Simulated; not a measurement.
Anti-La2O3-type Mg3Sb2, relaxed (plane waves) with several semilocal functionals. Each gives its own volume and its own bulk modulus:

| level | V0 (Å³/atom) | bulk modulus (GPa) | ln V0 | ln B0 |
|---|---|---|---|---|
| LDA | 24.938 | 47.68 | 3.2164 | 3.8645 |
| r²SCAN | 26.180 | 45.91 | 3.2650 | 3.8267 |
| PBE | 26.604 | 41.75 | 3.2811 | 3.7317 |

**Question.** Fit a straight line to ln B0 against ln V0. What does it predict for PBEsol, whose volume is 25.756 Å³/atom?

**Answer.** With x = ln V0 and y = ln B0: means 3.25417 and 3.80763; Σ(Δx Δy) = -0.003986, Σ(Δx²) = 0.002269, so the slope is -1.76. At x = 3.2487 the line gives y = 3.80763 + (-1.76) × (3.2487 − 3.25417) = 3.8173, or 45.48 GPa. The run with PBEsol gives 44.95 GPa, -1.2 % from the line. The rows used scatter about it by up to 3.9 %, while the largest value lies 14 % above the smallest. For comparison, PBE's own equation of state has B′ = 4.3, the slope −d ln B/d ln V at a fixed functional; the two needn't agree, since functionals also differ at one volume.

The program's density-functional and Hartree–Fock values are scalar-relativistic unless marked +SOC, with PAW data made under PBE.

The program is an electronic-structure code.
